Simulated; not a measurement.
A run for the program: R-r2SCAN/def2-TZVPPD on H2O (SMILES O) with ghost functions, monomers drawn apart or pushed together. Files ending in .json are basis or fitting sets from the Basis Set Exchange.

Input:
```yaml
crystal:
  periodic: [false, false, false]
  atoms:
    - {symbol: O, position_ang: [0.09649005, -0.38124144, 0.07613971]}
    - {symbol: H, position_ang: [0.78542324, -0.95395377, -0.27665189]}
    - {symbol: H, position_ang: [0.56608962, 0.32634946, 0.53390192]}
basis:
  gaussian:
    orbitals: def2-TZVPPD.json
    ghost_atoms:
      - {symbol: Si, position_ang: [-0.40311549, -0.83912641, 4.49227332]}
      - {symbol: Cl, position_ang: [0.98017954, 0.71664568, 4.41211522]}
      - {symbol: H, position_ang: [-0.66575212, -1.08255905, 5.92566027]}
      - {symbol: H, position_ang: [0.19880798, -2.03514941, 3.87924003]}
      - {symbol: H, position_ang: [-1.63336647, -0.41610924, 3.80609890]}
hamiltonian:
  xc: {name: r2SCAN}
scf: {lower_state_search: off}
```

Output:

```
WARN dft: RAYON_NUM_THREADS=2 ignored (pool sized by the plan → 2); use --threads N
Functional definition: r2SCAN
these checks for a lower state are left out or cut short: stability, starts, cluster_reference, orbital_swaps, neighbouring_geometries, increment
integrals: 0.14 GiB planned
1083 factors; their error is unknown
mean field: 0.90 GiB planned
mean field evaluation 1: about -2074.8497 eV, gradient 5.5e1 eV
mean field evaluation 2: about -2060.4251 eV, gradient 1.0e2 eV
mean field evaluation 4: about -2079.6479 eV, gradient 8.6e-1 eV
mean field evaluation 8: about -2079.6445 eV, gradient 2.3e-1 eV
mean field -2079.64454017 eV, -76.4255272175 hartree, gradient 4.2e-6 eV, S^2 0.000000; 0 other end points of the search recorded, 0 dependent functions left out
reference -2079.64455401 eV, -76.4255277263 hartree; 5, 5 occupied and 219, 219 virtual orbitals, 1083 factors
Total energy: -2079.64455401 eV, -76.4255277263 hartree
Checks for a lower state left out: stability, starts, cluster_reference, orbital_swaps, neighbouring_geometries, increment
```

The run converged.

Cost: very roughly 1.3 core-seconds.
